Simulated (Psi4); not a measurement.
# TPSS/cc-pVDZ (sweep point 5) run of BH3O (SMILES [H]B([H])O)

What is the vertical electron affinity of BH3O at TPSS/cc-pVDZ (sweep point 5)? 

The calculation is run with Psi4 1.11.

### 1 Starting point

BH3O has 5 atoms, charge 0, and is taken as a singlet. As SMILES, `[H]B([H])O`. The shape is that of a GFN2-xTB optimisation.

Bond lengths: B1–O4 1.325 Å, B1–H2 1.172 Å, B1–H3 1.182 Å, O4–H5 0.958 Å. Angles: B1–O4–H5 117.9°, H2–B1–O4 115.8°, H3–B1–O4 122.8°, H2–B1–H3 121.4°.

### 2 The energy at TPSS/cc-pVDZ (sweep point 5)

Contents of bh3o.py:

```python
import psi4

psi4.set_memory(1600000000)
psi4.set_num_threads(1)
psi4.set_output_file('psi4.out', False)

molecule = psi4.geometry("""
0 1
B      0.51205909     0.57160436    -0.20503528
H      2.65232510     0.73706878    -0.74759455
H     -0.81808134     2.36472768    -0.15250090
O     -0.30126014    -1.73609139     0.32973831
H     -2.04506161    -1.93730943     0.77539242
units au
symmetry c1
""")

psi4.set_options({
    'puream': True,
    'scf_type': 'pk',
    'dft_radial_points': 99,
    'dft_spherical_points': 590,
})

result, w = psi4.energy('tpss/cc-pVDZ', molecule=molecule, return_wfn=True)
print(f'total energy {result:.8f} hartree = {result * 27.211386:.5f} eV')
```

Command:

```
$ python bh3o.py
```

psi4.out:

```text
Psi4 1.11 release

   => Loading Basis Set <=

    Name: CC-PVDZ
    Role: ORBITAL
    Keyword: BASIS

         ---------------------------------------------------------
                                   SCF
                              RKS Reference
                        1 Threads,   1525 MiB Core
         ---------------------------------------------------------

  ==> Geometry <==

    Molecular point group: c1
    Full point group: C1

    Geometry (in Bohr), charge = 0, multiplicity = 1:

       Center              X                  Y                   Z               Mass
    ------------   -----------------  -----------------  -----------------  -----------------
         B            0.491867158565     1.247715775824    -0.301318436785    11.009305360000
         H            2.632133168565     1.413180195824    -0.843877706785     1.007825032230
         H           -0.838273271435     3.040839095824    -0.248784056785     1.007825032230
         O           -0.321452071435    -1.059979974176     0.233455153215    15.994914619570
         H           -2.065253541435    -1.261198014176     0.679109263215     1.007825032230

  Running in c1 symmetry.

  Rotational constants: A =      6.09441  B =      1.04533  C =      0.89228 [cm^-1]
  Rotational constants: A = 182705.92336  B =  31338.23522  C =  26750.02096 [MHz]
  Nuclear repulsion =   30.808510956533365

  Charge       = 0
  Multiplicity = 1
  Electrons    = 16
  Nalpha       = 8
  Nbeta        = 8

  ==> Algorithm <==

  SCF Algorithm Type is PK.
  DIIS enabled.
  MOM disabled.
  Fractional occupation disabled.
  Guess Type is SAD.
  Energy threshold   = 1.00e-06
  Density threshold  = 1.00e-06
  Integral threshold = 1.00e-12

  ==> Primary Basis <==

  Basis Set: CC-PVDZ
    Blend: CC-PVDZ
    Number of shells: 21
    Number of basis functions: 43
    Number of Cartesian functions: 45
    Spherical Harmonics?: true
    Max angular momentum: 2

  ==> DFT Potential <==

   => LibXC <=

    Version 7.1.2

   => Composite Functional: TPSS <=

    TPSS Meta-GGA XC Functional

    Deriv               =              1
    GGA                 =           TRUE
    Meta                =           TRUE

    Exchange Hybrid     =          FALSE
    MP2 Hybrid          =          FALSE

   => Exchange Functionals <=

    1.0000   XC_MGGA_X_TPSS

   => Correlation Functionals <=

    1.0000   XC_MGGA_C_TPSS

   => LibXC Density Thresholds  <==

    XC_MGGA_C_TPSS:  1.00E-15
    XC_MGGA_X_TPSS:  1.00E-15

   => Molecular Quadrature <=

    Radial Scheme          =       TREUTLER
    Pruning Scheme         =           NONE
    Nuclear Scheme         =       TREUTLER

    Blocking Scheme        =         OCTREE
    BS radius alpha        =              1
    Pruning alpha          =              1
    Radial Points          =             99
    Spherical Points       =            590
    Total Points           =         280332
    Total Blocks           =           2076
    Max Points             =            256
    Max Functions          =             43
    Weights Tolerance      =       1.00E-15

  ==> Integral Setup <==

  Using in-core PK algorithm.
   Calculation information:
      Number of atoms:                   5
      Number of AO shells:              21
      Number of primitives:             59
      Number of atomic orbitals:        45
      Number of basis functions:        43

      Integral cutoff                 1.00e-12
      Number of threads:                 1

  Performing in-core PK
  Using 895862 doubles for integral storage.
  We computed 26796 shell quartets total.
  Whereas there are 26796 unique shell quartets.

  ==> DiskJK: Disk-Based J/K Matrices <==

    J tasked:                  Yes
    K tasked:                   No
    wK tasked:                  No
    Memory [MiB]:              280
    Schwarz Cutoff:          1E-12

  Cached 100.0% of DFT collocation blocks in 0.843 [GiB].

  Minimum eigenvalue in the overlap matrix is 1.6374291092E-02.
  Reciprocal condition number of the overlap matrix is 3.8629490305E-03.
    Using symmetric orthogonalization.

  ==> Pre-Iterations <==

  SCF Guess: Superposition of Atomic Densities via on-the-fly atomic UHF (no occupation information).

   -------------------------
    Irrep   Nso     Nmo
   -------------------------
     A         43      43
   -------------------------
    Total      43      43
   -------------------------

  ==> Iterations <==

                        Total Energy        Delta E     RMS |[F,P]|

   @RKS iter SAD:  -101.44169201106600   -1.01442e+02   0.00000e+00
   @RKS iter   1:  -101.76247835230197   -3.20786e-01   1.43354e-02 ADIIS/DIIS
   @RKS iter   2:  -101.38851612239834    3.73962e-01   2.63987e-02 ADIIS/DIIS
   @RKS iter   3:  -101.91343382757748   -5.24918e-01   3.16616e-03 ADIIS/DIIS
   @RKS iter   4:  -101.92487644199915   -1.14426e-02   7.28981e-04 ADIIS/DIIS
   @RKS iter   5:  -101.92539167763519   -5.15236e-04   1.01184e-04 ADIIS/DIIS
   @RKS iter   6:  -101.92540266175244   -1.09841e-05   1.24803e-05 DIIS
   @RKS iter   7:  -101.92540277529235   -1.13540e-07   1.32647e-06 DIIS
   @RKS iter   8:  -101.92540277730021   -2.00785e-09   2.13484e-07 DIIS
  Energy and wave function converged.

  ==> Post-Iterations <==

   Electrons on quadrature grid:
      Ntotal   =   15.9999999643 ; deviation = -3.573e-08

    Orbital Energies [Eh]
    ---------------------

    Doubly Occupied:

       1A    -18.928184     2A     -6.610626     3A     -0.978074
       4A     -0.536856     5A     -0.411884     6A     -0.358614
       7A     -0.331032     8A     -0.267644

    Virtual:

       9A     -0.028792    10A      0.036974    11A      0.141960
      12A      0.154222    13A      0.216736    14A      0.254318
      15A      0.298086    16A      0.321578    17A      0.480502
      18A      0.514639    19A      0.631226    20A      0.634952
      21A      0.676514    22A      0.784805    23A      0.872590
      24A      0.930542    25A      1.004668    26A      1.162714
      27A      1.210726    28A      1.280631    29A      1.321546
      30A      1.385891    31A      1.602104    32A      1.713816
      33A      1.728114    34A      1.862385    35A      2.034309
      36A      2.111811    37A      2.342840    38A      2.399306
      39A      2.760591    40A      2.893629    41A      3.036090
      42A      3.229582    43A      3.627819

    Final Occupation by Irrep:
              A
    DOCC [     8 ]
    NA   [     8 ]
    NB   [     8 ]

  @RKS Final Energy:  -101.92540277730021

   => Energetics <=

    Nuclear Repulsion Energy =             30.8085109565333646
    One-Electron Energy =                -199.1391433417243775
    Two-Electron Energy =                  80.2387964427467892
    DFT Exchange-Correlation Energy =     -13.8335668348559793
    Empirical Dispersion Energy =           0.0000000000000000
    VV10 Nonlocal Energy =                  0.0000000000000000
    Total Energy =                       -101.9254027773002065

Computation Completed

Properties will be evaluated at   0.000000,   0.000000,   0.000000 [a0]

Properties computed using the SCF density matrix

 Multipole Moments:

 ------------------------------------------------------------------------------------
     Multipole            Electronic (a.u.)      Nuclear  (a.u.)        Total (a.u.)
 ------------------------------------------------------------------------------------

 L = 1.  Multiply by 2.5417464519 to convert [e a0] to [Debye]
 Dipole X            :         -0.2628575           -0.3836744           -0.6465320
 Dipole Y            :         -1.1031661            0.9515604           -0.1516058
 Dipole Z            :          0.2301678           -0.0525035            0.1776643
 Magnitude           :                                                    0.6874245

 ------------------------------------------------------------------------------------

	total time  =         10 seconds =       0.17 minutes
```

Standard output:

```text
total energy -101.92540278 hartree = -2773.53148 eV
```

Run time: 11 s. Hardware: 1 thread of Intel Xeon Platinum 8488C (Sapphire Rapids), shared host; peak memory 1.1 GiB.

### 3 The doublet anion at the same level

Contents of bh3o.py:

```python
import psi4

psi4.set_memory(1600000000)
psi4.set_num_threads(1)
psi4.core.set_output_file('run.log', False)

m = psi4.geometry("""
-1 2
B      0.51205909     0.57160436    -0.20503528
H      2.65232510     0.73706878    -0.74759455
H     -0.81808134     2.36472768    -0.15250090
O     -0.30126014    -1.73609139     0.32973831
H     -2.04506161    -1.93730943     0.77539242
units au
symmetry c1
""")

psi4.set_options({
    'basis': 'cc-pVDZ',
    'reference': 'uks',
    'puream': True,
    'scf_type': 'pk',
    'dft_radial_points': 99,
    'dft_spherical_points': 590,
    'maxiter': 150,
})

e, wfn = psi4.energy('TPSS', molecule=m, return_wfn=True)
print('E =', round(e, 9))
```

Command:

```
$ python bh3o.py
```

run.log:

```text
=> Loading Basis Set <=

    Name: CC-PVDZ
    Role: ORBITAL
    Keyword: BASIS

         ---------------------------------------------------------
                                   SCF
                              UKS Reference
                        1 Threads,   1525 MiB Core
         ---------------------------------------------------------

  ==> Geometry <==

    Molecular point group: c1
    Full point group: C1

    Geometry (in Bohr), charge = -1, multiplicity = 2:

       Center              X                  Y                   Z               Mass
    ------------   -----------------  -----------------  -----------------  -----------------
         B            0.491867158565     1.247715775824    -0.301318436785    11.009305360000
         H            2.632133168565     1.413180195824    -0.843877706785     1.007825032230
         H           -0.838273271435     3.040839095824    -0.248784056785     1.007825032230
         O           -0.321452071435    -1.059979974176     0.233455153215    15.994914619570
         H           -2.065253541435    -1.261198014176     0.679109263215     1.007825032230

  Running in c1 symmetry.

  Rotational constants: A =      6.09441  B =      1.04533  C =      0.89228 [cm^-1]
  Rotational constants: A = 182705.92336  B =  31338.23522  C =  26750.02096 [MHz]
  Nuclear repulsion =   30.808510956533365

  Charge       = -1
  Multiplicity = 2
  Electrons    = 17
  Nalpha       = 9
  Nbeta        = 8

  ==> Algorithm <==

  SCF Algorithm Type is PK.
  DIIS enabled.
  MOM disabled.
  Fractional occupation disabled.
  Guess Type is SAD.
  Energy threshold   = 1.00e-06
  Density threshold  = 1.00e-06
  Integral threshold = 1.00e-12

  ==> Primary Basis <==

  Basis Set: CC-PVDZ
    Blend: CC-PVDZ
    Number of shells: 21
    Number of basis functions: 43
    Number of Cartesian functions: 45
    Spherical Harmonics?: true
    Max angular momentum: 2

  ==> DFT Potential <==

   => LibXC <=

    Version 7.1.2

   => Composite Functional: TPSS <=

    TPSS Meta-GGA XC Functional

    Deriv               =              1
    GGA                 =           TRUE
    Meta                =           TRUE

    Exchange Hybrid     =          FALSE
    MP2 Hybrid          =          FALSE

   => Exchange Functionals <=

    1.0000   XC_MGGA_X_TPSS

   => Correlation Functionals <=

    1.0000   XC_MGGA_C_TPSS

   => LibXC Density Thresholds  <==

    XC_MGGA_C_TPSS:  1.00E-15
    XC_MGGA_X_TPSS:  1.00E-15

   => Molecular Quadrature <=

    Radial Scheme          =       TREUTLER
    Pruning Scheme         =           NONE
    Nuclear Scheme         =       TREUTLER

    Blocking Scheme        =         OCTREE
    BS radius alpha        =              1
    Pruning alpha          =              1
    Radial Points          =             99
    Spherical Points       =            590
    Total Points           =         280332
    Total Blocks           =           2076
    Max Points             =            256
    Max Functions          =             43
    Weights Tolerance      =       1.00E-15

  ==> Integral Setup <==

  Using in-core PK algorithm.
   Calculation information:
      Number of atoms:                   5
      Number of AO shells:              21
      Number of primitives:             59
      Number of atomic orbitals:        45
      Number of basis functions:        43

      Integral cutoff                 1.00e-12
      Number of threads:                 1

  Performing in-core PK
  Using 895862 doubles for integral storage.
  We computed 26796 shell quartets total.
  Whereas there are 26796 unique shell quartets.

  ==> DiskJK: Disk-Based J/K Matrices <==

    J tasked:                  Yes
    K tasked:                   No
    wK tasked:                  No
    Memory [MiB]:              280
    Schwarz Cutoff:          1E-12

  Cached 100.0% of DFT collocation blocks in 0.843 [GiB].

  Minimum eigenvalue in the overlap matrix is 1.6374291092E-02.
  Reciprocal condition number of the overlap matrix is 3.8629490305E-03.
    Using symmetric orthogonalization.

  ==> Pre-Iterations <==

  SCF Guess: Superposition of Atomic Densities via on-the-fly atomic UHF (no occupation information).

   -------------------------
    Irrep   Nso     Nmo
   -------------------------
     A         43      43
   -------------------------
    Total      43      43
   -------------------------

  ==> Iterations <==

                        Total Energy        Delta E     RMS |[F,P]|

   @UKS iter SAD:  -101.44169201106600   -1.01442e+02   0.00000e+00
   @UKS iter   1:  -101.47838129518745   -3.66893e-02   1.88346e-02 DIIS/ADIIS
   @UKS iter   2:  -100.71363691273973    7.64744e-01   3.51812e-02 DIIS/ADIIS
   @UKS iter   3:  -101.82158365533060   -1.10795e+00   3.52408e-03 DIIS/ADIIS
   @UKS iter   4:  -101.83082380057311   -9.24015e-03   2.47358e-03 DIIS/ADIIS
   @UKS iter   5:  -101.83664173668402   -5.81794e-03   2.47991e-04 DIIS/ADIIS
   @UKS iter   6:  -101.83669875303927   -5.70164e-05   6.88754e-05 DIIS
   @UKS iter   7:  -101.83670296891590   -4.21588e-06   7.57462e-06 DIIS
   @UKS iter   8:  -101.83670305891698   -9.00011e-08   2.10606e-06 DIIS
   @UKS iter   9:  -101.83670306683963   -7.92265e-09   6.20546e-07 DIIS
  Energy and wave function converged.

  ==> Post-Iterations <==

   Electrons on quadrature grid:
      Nalpha   =    9.0000000410 ; deviation = 4.104e-08
      Nbeta    =    7.9999999770 ; deviation = -2.302e-08
      Ntotal   =   17.0000000180 ; deviation = 1.803e-08

   @Spin Contamination Metric:   2.823467974E-03
   @S^2 Expected:                7.500000000E-01
   @S^2 Observed:                7.528234680E-01
   @S   Expected:                5.000000000E-01
   @S   Observed:                5.000000000E-01

    Orbital Energies [Eh]
    ---------------------

    Alpha Occupied:

       1A    -18.634740     2A     -6.294880     3A     -0.696799
       4A     -0.259635     5A     -0.135708     6A     -0.081449
       7A     -0.057401     8A      0.005862     9A      0.208253

    Alpha Virtual:

      10A      0.249154    11A      0.361776    12A      0.376943
      13A      0.437796    14A      0.483834    15A      0.531985
      16A      0.552331    17A      0.728223    18A      0.772415
      19A      0.873692    20A      0.902198    21A      0.922782
      22A      1.066215    23A      1.115261    24A      1.182987
      25A      1.261470    26A      1.421290    27A      1.466222
      28A      1.544129    29A      1.569919    30A      1.635083
      31A      1.866899    32A      1.980475    33A      1.996386
      34A      2.119387    35A      2.291229    36A      2.370583
      37A      2.600262    38A      2.654887    39A      3.038965
      40A      3.167450    41A      3.307428    42A      3.502482
      43A      3.894046

    Beta Occupied:

       1A    -18.630066     2A     -6.288732     3A     -0.688994
       4A     -0.253984     5A     -0.124284     6A     -0.075146
       7A     -0.032779     8A      0.008969

    Beta Virtual:

       9A      0.250865    10A      0.265503    11A      0.374917
      12A      0.388229    13A      0.442796    14A      0.492204
      15A      0.578781    16A      0.579924    17A      0.734283
      18A      0.789589    19A      0.910315    20A      0.937593
      21A      0.940099    22A      1.095337    23A      1.121561
      24A      1.196369    25A      1.286727    26A      1.438786
      27A      1.492488    28A      1.561357    29A      1.575276
      30A      1.643829    31A      1.893745    32A      1.989123
      33A      2.015487    34A      2.131395    35A      2.299979
      36A      2.387896    37A      2.630087    38A      2.687510
      39A      3.055841    40A      3.183097    41A      3.323147
      42A      3.515072    43A      3.903426

    Final Occupation by Irrep:
              A
    DOCC [     8 ]
    SOCC [     1 ]
    NA   [     9 ]
    NB   [     8 ]

  @UKS Final Energy:  -101.83670306683963

   => Energetics <=

    Nuclear Repulsion Energy =             30.8085109565333646
    One-Electron Energy =                -203.6036504043267712
    Two-Electron Energy =                  85.0495935201284823
    DFT Exchange-Correlation Energy =     -14.0911571391746993
    Empirical Dispersion Energy =           0.0000000000000000
    VV10 Nonlocal Energy =                  0.0000000000000000
    Total Energy =                       -101.8367030668396325

  UHF NO Occupations:
  HONO-2 :    7  A 1.9997868
  HONO-1 :    8  A 1.9989386
  HONO-0 :    9  A 1.0000000
  LUNO+0 :   10  A 0.0010614
  LUNO+1 :   11  A 0.0002132
  LUNO+2 :   12  A 0.0000809
  LUNO+3 :   13  A 0.0000371

Computation Completed

Properties will be evaluated at   0.000000,   0.000000,   0.000000 [a0]

Properties computed using the SCF density matrix

 Multipole Moments:

 ------------------------------------------------------------------------------------
     Multipole            Electronic (a.u.)      Nuclear  (a.u.)        Total (a.u.)
 ------------------------------------------------------------------------------------

 L = 1.  Multiply by 2.5417464519 to convert [e a0] to [Debye]
 Dipole X            :         -0.6294993           -0.3836744           -1.0131737
 Dipole Y            :         -2.2897149            0.9515604           -1.3381546
 Dipole Z            :          0.4900261           -0.0525035            0.4375227
 Magnitude           :                                                    1.7345330

 ------------------------------------------------------------------------------------

	total time  =         16 seconds =       0.27 minutes
```

Standard output:

```text
E = -101.836703067
```

Run time: 18 s. Hardware: 1 thread of Intel Xeon Platinum 8488C (Sapphire Rapids), shared host; peak memory 1.1 GiB.

### 4 Summary of results

At TPSS/cc-pVDZ (sweep point 5):

| quantity | value |
| --- | --- |
| singlet BH3O: total energy | -101.92540 Eh |
| singlet BH3O: dipole moment | 1.75 D |
| singlet BH3O: HOMO energy | -7.28 eV |
| singlet BH3O: LUMO energy | -0.78 eV |
| singlet BH3O: HOMO–LUMO gap | 6.50 eV |
| doublet anion: total energy | -101.83670 Eh |
| doublet anion: HOMO energy (highest over α and β) | 5.67 eV |
| doublet anion: LUMO energy (lowest over α and β) | 6.78 eV |
| doublet anion: ⟨S²⟩ | 0.753 |
| vertical electron affinity (to the doublet anion) | -2.414 eV |

**Reading.** The anion lies 2.41 eV (56 kcal/mol) above the neutral: the electron isn't bound at this level, and such a value depends on the basis. Without diffuse functions anions come out too high. 
